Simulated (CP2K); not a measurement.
# C2H5NS (SMILES [H]/N=C(/C)S) at PBE/DZVP-MOLOPT-SR-GTH (core potential)

What is the energy change on altering one bond length of C2H5NS at PBE/DZVP-MOLOPT-SR-GTH (core potential)? 

Program for the calculation: CP2K 2026.2.

2 further runs of the same task are left out: 1 that didn't finish, 1 set aside as unsound or not needed.

## Step 1: The structure to begin with

The species is C2H5NS (9 atoms), meant as a singlet with charge 0. SMILES: `[H]/N=C(/C)S`. The coordinates come from a PBE0-D4/def2-TZVP relaxation. This is one conformer, not always the lowest.

Bond lengths: C1–C2 1.494 Å, C2–N3 1.262 Å, C2–S4 1.781 Å, C1–H5 1.093 Å, C1–H6 1.093 Å, C1–H7 1.089 Å, N3–H8 1.019 Å, S4–H9 1.342 Å. Some angles: C1–C2–N3 121.1°, C1–C2–S4 116.7°, N3–C2–S4 122.2°, C2–C1–H5 110.6°, C2–C1–H6 110.6°, C2–C1–H7 108.9°, C2–N3–H8 112.9°, C2–S4–H9 97.8°, H5–C1–H6 107.8°, H5–C1–H7 109.5°.

## Step 2: A single-point energy at PBE/DZVP-MOLOPT-SR-GTH (core potential)

molecule.xyz

```xyz
9

C      0.539700     0.823300    -0.338400
C     -0.043800    -0.522700    -0.054500
N      0.371500    -1.552400    -0.654500
S     -1.341500    -0.591100     1.162800
H      0.969200     1.255300     0.568800
H     -0.231300     1.507700    -0.700900
H      1.316700     0.718700    -1.094000
H     -0.111800    -2.401800    -0.366400
H     -1.380200     0.716700     1.459800
```

calc.inp

```
&GLOBAL
   PROJECT_NAME calc
   RUN_TYPE ENERGY
   PRINT_LEVEL MEDIUM
&END GLOBAL

&FORCE_EVAL
   METHOD QS
   &DFT
      BASIS_SET_FILE_NAME BASIS_MOLOPT
      POTENTIAL_FILE_NAME GTH_POTENTIALS
      &QS
         METHOD GPW
         EPS_DEFAULT 1.0E-10
      &END QS
      &MGRID
         CUTOFF 400
         REL_CUTOFF 50
         NGRIDS 4
      &END MGRID
      &POISSON
         PERIODIC NONE
         POISSON_SOLVER MULTIPOLE
      &END POISSON
      &SCF
         SCF_GUESS ATOMIC
         EPS_SCF 1.0E-06
         MAX_SCF 100
         ADDED_MOS 3
         &DIAGONALIZATION
            ALGORITHM STANDARD
         &END DIAGONALIZATION
         &MIXING
            METHOD DIRECT_P_MIXING
            ALPHA 0.4
         &END MIXING
      &END SCF
      &XC
         &XC_FUNCTIONAL PBE
         &END XC_FUNCTIONAL
      &END XC
      &PRINT
         &MOMENTS
            PERIODIC F
            REFERENCE COM
            MAX_MOMENT 1
         &END MOMENTS
         &MO ON
            ENERGIES T
            OCCUPATION_NUMBERS T
            NDIGITS 6
            &EACH
               QS_SCF 0
            &END EACH
            ADD_LAST NUMERIC
         &END MO
         &HIRSHFELD OFF
         &END HIRSHFELD
      &END PRINT
   &END DFT
   &SUBSYS
      &CELL
         ABC 9.7 10.9 9.6
         PERIODIC NONE
      &END CELL
      &TOPOLOGY
         COORD_FILE_NAME molecule.xyz
         COORD_FILE_FORMAT XYZ
         &CENTER_COORDINATES
         &END CENTER_COORDINATES
      &END TOPOLOGY
      &KIND C
         BASIS_SET DZVP-MOLOPT-SR-GTH-q4
         POTENTIAL GTH-PBE-q4
      &END KIND
      &KIND N
         BASIS_SET DZVP-MOLOPT-SR-GTH-q5
         POTENTIAL GTH-PBE-q5
      &END KIND
      &KIND S
         BASIS_SET DZVP-MOLOPT-SR-GTH-q6
         POTENTIAL GTH-PBE-q6
      &END KIND
      &KIND H
         BASIS_SET DZVP-MOLOPT-SR-GTH-q1
         POTENTIAL GTH-PBE-q1
      &END KIND
   &END SUBSYS
&END FORCE_EVAL
```

The run is started by

```
$ OMP_NUM_THREADS=1 cp2k.psmp -i calc.inp > calc.out 2>&1
```

Output (excerpt; [...] marks lines left out):

```text
CP2K| version string:                                       CP2K version 2026.2
[...]
 GLOBAL| Method name                                                        CP2K
[...]
 GLOBAL| Run type                                                         ENERGY
[...]
 DFT| Spin restricted Kohn-Sham (RKS) calculation                            RKS
 DFT| Multiplicity                                                             1
[...]
 DFT| Charge                                                                   0
[...]
 FUNCTIONAL| PBE:
 QS| Method:                                                                 GPW
[...]
 QS| Density cutoff [a.u.]:                                                200.0
[...]
 QS| Relative density cutoff [a.u.]:                                        25.0
[...]
                             - Atoms:                                          9
[...]
                             - Spherical basis functions:                     77
[...]
 Number of electrons:                                                         24
[...]
     1 P_Mix/Diag. 0.40E+00    1.2     0.93296825       -33.7272618936 -3.37E+01
[...]
    14 DIIS/Diag.  0.61E-06    1.3     0.00000053       -34.4809515491 -4.70E-12
  *** SCF run converged in    14 steps ***
[...]
  Overlap energy of the core charge distribution:               0.00000168330903
  Self energy of the core charge distribution:                -82.75255806824092
  Core Hamiltonian energy:                                     23.61471614201850
  Hartree energy:                                              34.70240717329586
  Exchange-correlation energy:                                -10.04551847944629
  Total energy:                                               -34.48095154906381
[...]
                     Mulliken Population Analysis
 #  Atom  Element  Kind  Atomic population                           Net charge
       1     C        1          4.272336                             -0.272336
       2     C        1          3.966039                              0.033961
       3     N        2          5.271791                             -0.271791
       4     S        3          5.913702                              0.086298
       5     H        4          0.910513                              0.089487
       6     H        4          0.910556                              0.089444
       7     H        4          0.905164                              0.094836
       8     H        4          0.899919                              0.100081
       9     H        4          0.949981                              0.050019
 # Total charge                             24.000000                  0.000000
[...]
  Dipole moment [Debye]
    X= -0.7749545E+00 Y=  0.1665213E+01 Z=  0.1072382E+01  Total=      2.1268504
 ENERGY| Total FORCE_EVAL ( QS ) energy [hartree]            -34.480951549063811
[...]
```

Wall time 20 s (1 thread of Arm Neoverse V1, shared host); peak memory 0.8 GiB.

## Step 3: The distorted shape

molecule.xyz

```xyz
9

C      1.188554     0.857500    -0.947054
C      0.605054    -0.488500    -0.663154
N      1.020354    -1.518200    -1.263154
S     -1.341500    -0.591100     1.162800
H      1.618054     1.289500    -0.039854
H      0.417554     1.541900    -1.309554
H      1.965554     0.752900    -1.702654
H      0.537054    -2.367600    -0.975054
H     -1.380200     0.716700     1.459800
```

qs.inp

```
&FORCE_EVAL
    METHOD QUICKSTEP
    &DFT
        BASIS_SET_FILE_NAME BASIS_MOLOPT
        POTENTIAL_FILE_NAME GTH_POTENTIALS
        &QS
            METHOD GPW
            EPS_DEFAULT 1.0E-10
        &END
        ! plane-wave cutoff in Ry
        &MGRID
            CUTOFF 400
            REL_CUTOFF 50
            NGRIDS 4
        &END
        &POISSON
            PERIODIC NONE
            POISSON_SOLVER MULTIPOLE
        &END
        &SCF
            SCF_GUESS ATOMIC
            EPS_SCF 1.0E-06
            MAX_SCF 80
            ADDED_MOS 3
            &DIAGONALIZATION
                ALGORITHM STANDARD
            &END
            &MIXING
                METHOD BROYDEN_MIXING
                ALPHA 0.2
                NBUFFER 4
            &END
        &END
        ! functional
        &XC
            &XC_FUNCTIONAL PBE
            &END
        &END
        ! extra output
        &PRINT
            &MOMENTS
                PERIODIC F
                REFERENCE COM
                MAX_MOMENT 1
            &END
            &MO ON
                ENERGIES T
                OCCUPATION_NUMBERS T
                NDIGITS 6
                &EACH
                    QS_SCF 0
                &END
                ADD_LAST NUMERIC
            &END
            &HIRSHFELD OFF
            &END
        &END
    &END
    ! structure
    &SUBSYS
        ! vacuum box
        &CELL
            ABC 10.3 10.9 10.2
            PERIODIC NONE
        &END
        &TOPOLOGY
            COORD_FILE_NAME molecule.xyz
            COORD_FILE_FORMAT XYZ
            &CENTER_COORDINATES
            &END
        &END
        &KIND C
            BASIS_SET DZVP-MOLOPT-SR-GTH-q4
            POTENTIAL GTH-PBE-q4
        &END
        &KIND N
            BASIS_SET DZVP-MOLOPT-SR-GTH-q5
            POTENTIAL GTH-PBE-q5
        &END
        &KIND S
            BASIS_SET DZVP-MOLOPT-SR-GTH-q6
            POTENTIAL GTH-PBE-q6
        &END
        &KIND H
            BASIS_SET DZVP-MOLOPT-SR-GTH-q1
            POTENTIAL GTH-PBE-q1
        &END
    &END
&END
&GLOBAL
    PROJECT_NAME qs
    RUN_TYPE ENERGY
    PRINT_LEVEL MEDIUM
&END
```

The run is started by

```
$ OMP_NUM_THREADS=1 cp2k.psmp -i qs.inp -o qs.out
```

Output (excerpt; [...] marks lines left out):

```text
CP2K| version string:                                       CP2K version 2026.2
[...]
 GLOBAL| Method name                                                        CP2K
[...]
 GLOBAL| Run type                                                         ENERGY
[...]
 DFT| Spin restricted Kohn-Sham (RKS) calculation                            RKS
 DFT| Multiplicity                                                             1
[...]
 DFT| Charge                                                                   0
[...]
 FUNCTIONAL| PBE:
 QS| Method:                                                                 GPW
[...]
 QS| Density cutoff [a.u.]:                                                200.0
[...]
 QS| Relative density cutoff [a.u.]:                                        25.0
[...]
                             - Atoms:                                          9
[...]
                             - Spherical basis functions:                     77
[...]
 Number of electrons:                                                         24
[...]
     1 NoMix/Diag. 0.20E+00    1.5     0.92525864       -33.5374155206 -3.35E+01
[...]
    27 Broy./Diag. 0.20E+00    1.8     0.00000057       -34.4113303409 -4.27E-06
  *** SCF run converged in    27 steps ***
[...]
  Overlap energy of the core charge distribution:               0.00000168014793
  Self energy of the core charge distribution:                -82.75255806824092
  Core Hamiltonian energy:                                     23.20524877730229
  Hartree energy:                                              35.01240463009212
  Exchange-correlation energy:                                 -9.87642736023095
  Total energy:                                               -34.41133034092952
[...]
  Dipole moment [Debye]
    X=  0.1572989E+01 Y=  0.1273890E+01 Z= -0.1235782E+01  Total=      2.3715497
 ENERGY| Total FORCE_EVAL ( QS ) energy [hartree]            -34.411330340929524
[...]
```

Wall time 48 s (1 thread of Arm Neoverse V1, shared host); peak memory 1.3 GiB.

## Step 4: Outcome

Level: PBE/DZVP-MOLOPT-SR-GTH (core potential).

| quantity | value |
| --- | --- |
| first shape: total energy | -34.48095 Eh |
| first shape: dipole moment | 2.13 D |
| first shape: HOMO energy | -5.96 eV |
| first shape: LUMO energy | -1.00 eV |
| first shape: HOMO–LUMO gap | 4.97 eV |
| distorted shape: total energy | -34.41133 Eh |
| distorted shape: dipole moment | 2.37 D |
| distorted shape: HOMO energy | -5.06 eV |
| distorted shape: LUMO energy | -3.44 eV |
| distorted shape: HOMO–LUMO gap | 1.62 eV |
| energy change with the C2–S4 bond stretched from 1.781 to 2.671 Å | 1.894 eV |

**Reading.** One bond (distorted shape) is far stretched, which a spin-restricted single reference describes badly; a broken-symmetry solution may lie lower. With the C2–S4 bond stretched from 1.781 to 2.671 Å the energy rises by 1.89 eV (44 kcal/mol). The first shape isn't relaxed at this level, so the change isn't measured from a minimum. A restricted reference can't describe the breaking bond well at this length.
